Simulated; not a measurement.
Input file:

```yaml
crystal:
  periodic: [false, false, false]
  atoms:
    - {symbol: Mg, position_ang: [0.000000, 0.000000, 0.874043]}
    - {symbol: Mg, position_ang: [0.000000, 0.000000, -5.216322]}
    - {symbol: H, position_ang: [0.000000, 0.000000, 4.342279]}
basis:
  gaussian: {orbitals: cc-pVDZ}
magnetization: {spin_polarized: false, initial_magnetization: 1}
correlation: {method: fic_mrcisd_q, electrons: outside_noble_gas, active_space: {window: {electrons: 3, orbitals: 6}}}
scf: {lower_state_search: off}
frozen_core: true
```

```sh
$ dft run in.yaml --threads 1 --pin off --events-out ev --progress --plain --max-ram 2393MiB
```

(1) One thing in this input was set wrong on purpose, beside settings that are merely unusual. What is the gravest fault, and what does the program do?

Answers

(1) Unknown input key. How the run ends: refused.
```
Error: YAML parse error: error: line 12 column 1: unknown field `frozen_core`, expected one of crystal, accuracy, basis, kpoints, hamiltonian, magnetization, projection, total_charge, correlation, batch, efield, external_charges, scf, relax, neb, saddle, md, ramp, phonons, dielectric, real_time, elastic, magnetic_configurations, gw, evaluate, workflow, output, checkpoint, execution
  --> <input>:12:1
   |
10 | correlation: {method: fic_mrcisd_q, electrons: outside_noble_gas,…
11 | scf: {lower_state_search: off}
12 | frozen_core: true
   | ^ unknown field `frozen_core`, expected one of crystal, accuracy, basis, kpoints, hamiltonian, magnetization, projection, total_charge, correlation, batch, efield, external_charges, scf, relax, neb, saddle, md, ramp, phonons, dielectric, real_time, elastic, magnetic_configurations, gw, evaluate, workflow, output, checkpoint, execution
```

Cost: the run behind this (3 atoms in its input) lasted 0.03 s of wall time on one thread of Arm Neoverse V1. The host was shared, so the time is rough. The program was a development build.
